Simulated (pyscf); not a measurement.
Optimised with ωB97X-D3(BJ)/def2-SVP in PySCF.

### Question
Estimate the classical barrier height and the reaction energy of H₃C–BH–NH₂ + H₂ → H₂B–CH₃ + NH₃ at ωB97M-D3(BJ)/def2-TZVP. The step runs on the singlet surface, breaks C–H, B–N, H–H and forms C–H, B–H, H–N; take the separated reactants as zero.

### Answer
ΔE‡ = 3.70 eV, ΔE = +1.31 eV. Zero-point energy shifts the barrier by +0.05 eV. It is a multi-bond step, with an imaginary mode of 1208i cm⁻¹. On the product side the descent ends in an adduct with a B–N contact, 1.16 eV under the separated species and 3.66 eV under the saddle at ωB97X-D3(BJ)/def2-TZVP. What is counted as broken (B–N) persists as a longer contact in the product adduct; parting that adduct is a step of its own. At ωB97X-D3(BJ)/def2-TZVP the barrier from the zero used here is 3.79 eV. The same reactants can also go to H₂B–NH₂ + CH₄ over a saddle lower than this one (barrier +2.06 eV at ωB97M-D3(BJ)/def2-TZVP, against +3.70 eV here). Another saddle between the same species, by other bonds, lies lower than both, so the exit to H₂B–CH₃ + NH₃ has the lower barrier of the two after all (1.75 eV against 2.06 eV at ωB97M-D3(BJ)/def2-TZVP).
